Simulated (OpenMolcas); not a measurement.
**HCl (hydrogen chloride): levels of theory compared**

We compute a comparison of 6 runs (HF/6-31G, B2PLYP/6-31G, B3LYP/6-31G, UB3LYP/6-31G, UPBE/6-31G, CCSD(T)/6-31G) of HCl (hydrogen chloride). 

The calculation is run with OpenMolcas 26.06.

### 1 The system as given

HCl has 2 atoms, charge 0, and is taken as a singlet. As SMILES, `Cl`. The Cl1–H2 distance was set to 1.599 Å, away from the relaxed value.

Bond lengths: Cl1–H2 1.599 Å.

### 2 The energy at HF/6-31G (run 1)

File run.inp:

```
&GATEWAY
BasLib = $CurrDir
Coord
2
angstrom
Cl       0.819009      -0.267753       0.421205
H       -0.546000       0.178500      -0.280800
Basis = 6-31G
Group = NoSym
&SEWARD
&SCF
Thresholds = 1e-10 1e-07 1e-07 1e-05
PrOrbitals = 1 1
```

The basis set 6-31G is read from a file made from the Basis Set Exchange's data (not shown).

On the command line:

```bash
$ export MOLCAS_MEM=1860
$ pymolcas run.inp > run.log
```

Log:

```text
--- Start Module: gateway ---
[...]
--- Stop Module: gateway /rc=_RC_ALL_IS_WELL_ ---
--- Start Module: seward ---
[...]
      Basis functions           15
--- Stop Module: seward /rc=_RC_ALL_IS_WELL_ ---
--- Start Module: scf ---
[...]
       Convergence after   9 Iterations
[...]
::    Total SCF energy                               -460.0060702131
[...]
      Total spin, S                                     0.0000000000
[...]
      Total electronic charge=   18.000000
      Total            charge=   -0.000000
[...]
      Dipole Moment (debye):
      Origin of the operator (angstrom)=    0.7808   -0.2553    0.4015
                   X= -1.7064E+00               Y=  5.5785E-01               Z= -8.7756E-01           Total=  1.9982E+00
      Quadrupole Moment (debye*angstrom):
[...]
--- Stop Module: scf /rc=_RC_ALL_IS_WELL_ ---
[...]
```

Run time: 1.6 s. Hardware: 1 thread of Arm Neoverse V1, shared host; peak memory 0.37 GiB.

### 3 The energy at B2PLYP/6-31G (run 2)

File run.inp:

```
&GATEWAY
BasLib=$CurrDir
Coord
2
angstrom
Cl       0.819009      -0.267753       0.421205
H       -0.546000       0.178500      -0.280800
Basis=6-31G
Group=NoSym
&SEWARD
GridInput
Grid=UltraFine
End of Grid
&SCF
KSDFT=B2PLYP_SCF
Thresholds=1e-10 1e-07 1e-07 1e-05
PrOrbitals=1 1
&MBPT2
Frozen=5
```

The basis set 6-31G is read from a file made from the Basis Set Exchange's data (not shown).

On the command line:

```bash
$ export MOLCAS_MEM=1860
$ pymolcas run.inp > run.log
```

Log:

```text
--- Start Module: gateway ---
[...]
--- Stop Module: gateway /rc=_RC_ALL_IS_WELL_ ---
[...]
      Basis functions           15
[...]
--- Start Module: scf ---
[...]
       Convergence after  11 Iterations
[...]
::    Total KS-DFT energy                            -460.5341994284
[...]
      Total spin, S                                     0.0000000000
[...]
      Total electronic charge=   18.000000
      Total            charge=   -0.000000
[...]
      Dipole Moment (debye):
      Origin of the operator (angstrom)=    0.7808   -0.2553    0.4015
                   X= -1.6039E+00               Y=  5.2435E-01               Z= -8.2486E-01           Total=  1.8783E+00
      Quadrupole Moment (debye*angstrom):
[...]
--- Stop Module: scf /rc=_RC_ALL_IS_WELL_ ---
[...]
--- Start Module: mbpt2 ---
[...]
 ###    WARNING: MP2 implementation intended for RHF references only         ###
 ###############################################################################
MBPT2 WARNING: Reference function according to RunFile:KS-DFT
I'll assume you know what you're doing and continue
WARNING!
Default frozen orbitals as non valence orbitals is overwritten by user input.
Default values:   5
[...]
       Reference weight ( Cref**2 )         =        0.95386
::    Total MBPT2 energy                             -460.6051170855
[...]
      Total MBPT2 calculations                           0.03      0.04
--- Stop Module: mbpt2 /rc=_RC_ALL_IS_WELL_ ---
[...]
```

Wall time 2.8 s (1 thread of Arm Neoverse V1, shared host); peak memory 0.37 GiB.

Runs 3 to 4 aren't shown in full; the table further down has their settings and results.

### 4 A single-point energy at UPBE/6-31G (run 5)

File run.input:

```
>>> EXPORT MOLCAS_PRINT=2

&GATEWAY
  BasLib = $CurrDir
  Coord
  2
  angstrom
  Cl       0.819009      -0.267753       0.421205
  H       -0.546000       0.178500      -0.280800
  Basis = 6-31G
  Group = NoSym

&SEWARD
  GridInput
  Grid=UltraFine
  End of Grid

&SCF
  UHF
  KSDFT = PBE
  Thresholds = 1e-10 1e-07 1e-07 1e-05
  Scramble = 0.25
  PrOrbitals = 1 1
```

The basis set 6-31G is read from a file made from the Basis Set Exchange's data (not shown).

On the command line:

```bash
$ export MOLCAS_MEM=1860
$ pymolcas run.input > run.log
```

Log:

```text
--- Start Module: gateway ---
[...]
--- Stop Module: gateway /rc=_RC_ALL_IS_WELL_ ---
--- Start Module: seward ---
[...]
      Basis functions           15
--- Stop Module: seward /rc=_RC_ALL_IS_WELL_ ---
--- Start Module: scf ---
[...]
       Convergence after  12 Iterations
[...]
::    Total KS-DFT energy                            -460.5459509397
[...]
      Total spin, S                                    -0.0000000000
[...]
      Total electronic charge=   18.000000
      Total            charge=   -0.000000
[...]
      Dipole Moment (debye):
      Origin of the operator (angstrom)=    0.7808   -0.2553    0.4015
                   X= -1.5299E+00               Y=  5.0015E-01               Z= -7.8679E-01           Total=  1.7916E+00
      Quadrupole Moment (debye*angstrom):
[...]
--- Stop Module: scf /rc=_RC_ALL_IS_WELL_ ---
[...]
```

Wall time 3.6 s (1 thread of Arm Neoverse V1, shared host); peak memory 0.37 GiB.

### 5 The energy at CCSD(T)/6-31G (run 6)

File run.input:

```
&GATEWAY
BASLIB = $CurrDir
COORD
2
angstrom
Cl       0.819009      -0.267753       0.421205
H       -0.546000       0.178500      -0.280800
BASIS = 6-31G
GROUP = NoSym
&SEWARD
&SCF
THRESHOLDS = 1e-10 1e-07 1e-07 1e-05
PRORBITALS = 1 1
&RASSCF
FILEORB = $Project.ScfOrb
SPIN = 1
NACTEL = 0 0 0
INACTIVE = 9
RAS2 = 0
OUTORBITALS = Canonical
ORBLISTING = Nothing
&MOTRA
JOBIPH
FROZEN = 5
&CCSDT
CCT
TRIPLES = 2
ITERATIONS = 80
ACCURACY = 1e-08
EXTRAPOLATION = 5 4
```

The basis set 6-31G is read from a file made from the Basis Set Exchange's data (not shown).

On the command line:

```bash
$ export MOLCAS_MEM=1860
$ pymolcas run.input > run.log
```

Log:

```text
--- Start Module: gateway ---
[...]
--- Stop Module: gateway /rc=_RC_ALL_IS_WELL_ ---
[...]
      Basis functions           15
[...]
       Convergence after   9 Iterations
[...]
::    Total SCF energy                               -460.0060702131
[...]
      Total spin, S                                     0.0000000000
[...]
      Number of active orbitals                  0
[...]
      Spin quantum number                      0.0
[...]
      Active orbitals                            0
[...]
      Number of CSFs                             1
[...]
      Number of root(s) required                 1
[...]
      Convergence after  4 iterations
[...]
      Natural orbitals and occupation numbers for root  1
      ************************************************************************************************************************
      *                                                    Final results                                                     *
      ************************************************************************************************************************
[...]
::    RASSCF root number  1 Total energy:   -460.00607021
[...]
      Total electronic charge=   18.000000
      Total            charge=   -0.000000
[...]
      Dipole Moment (debye):
      Origin of the operator (angstrom)=    0.7808   -0.2553    0.4015
                   X= -1.7064E+00               Y=  5.5785E-01               Z= -8.7756E-01           Total=  1.9982E+00
      Quadrupole Moment (debye*angstrom):
[...]
--- Start Module: motra ---
[...]
      *** WARNING: Default frozen orbitals is overwritten by user input.
      *** Default values:   5
[...]
--- Stop Module: motra /rc=_RC_ALL_IS_WELL_ ---
--- Start Module: ccsdt ---
[...]
      Convergence after                    13  Iterations
      Total energy (diff) :    -460.07477144      -0.00000000
[...]
 METHOD                       : CCSD+T(CCSD)+<T3(1)WT1> = CCSD(T)
[...]
       CCSD     =      -460.0747714361015
[...]
--- Stop Module: ccsdt /rc=_RC_ALL_IS_WELL_ ---
[...]
```

Wall time 2.1 s (1 thread of Arm Neoverse V1, shared host); peak memory 0.37 GiB.

### 6 The series

```
run          level  frozen core orbitals  integration grid  energy (Eh)  dipole moment (D) of the reference  HOMO energy (eV)  LUMO energy (eV)  wall time
  1       HF/6-31G                     –                 –  -460.006070                                2.00            -12.90              1.46      1.6 s
  2   B2PLYP/6-31G                     5         UltraFine  -460.553347                                1.88            -10.59             -0.87      2.8 s
  3    B3LYP/6-31G                     –         UltraFine  -460.752663                                1.79             -8.94             -2.51      2.6 s
  4   UB3LYP/6-31G                     –         UltraFine  -460.752663                                1.79             -8.94             -2.51      3.9 s
  5     UPBE/6-31G                     –         UltraFine  -460.545951                                1.79             -7.70             -3.23      3.6 s
  6  CCSD(T)/6-31G                     5                 –  -460.075365                                2.00            -12.90              1.46      2.1 s
```

### 7 Results

```
                                          quantity          value
                               run 6: total energy  -460.07536 Eh
         run 6: dipole moment (mean-field density)         2.00 D
        run 6: HOMO energy (Hartree–Fock orbitals)      -12.90 eV
        run 6: LUMO energy (Hartree–Fock orbitals)        1.46 eV
      run 6: HOMO–LUMO gap (Hartree–Fock orbitals)       14.36 eV
run 6: correlation energy (5 core orbitals frozen)      -69.3 mEh
                             run 6: (T) correction      -0.59 mEh
```

What this shows: Over runs 1, 2, 3, 4, 5 the dipole moment (its size) runs from 1.79 D (B3LYP/6-31G) to 2.00 D (HF/6-31G). Over runs 1, 2, 3, 4, 5 the HOMO–LUMO gap runs from 4.47 eV (UPBE/6-31G) to 14.36 eV (HF/6-31G). For B2PLYP the log adds the whole second-order term; the table takes 0.27 of it, as the functional is defined. Totals of different functionals can't be ranked against each other. All runs together took 17 s, the longest 3.9 s.
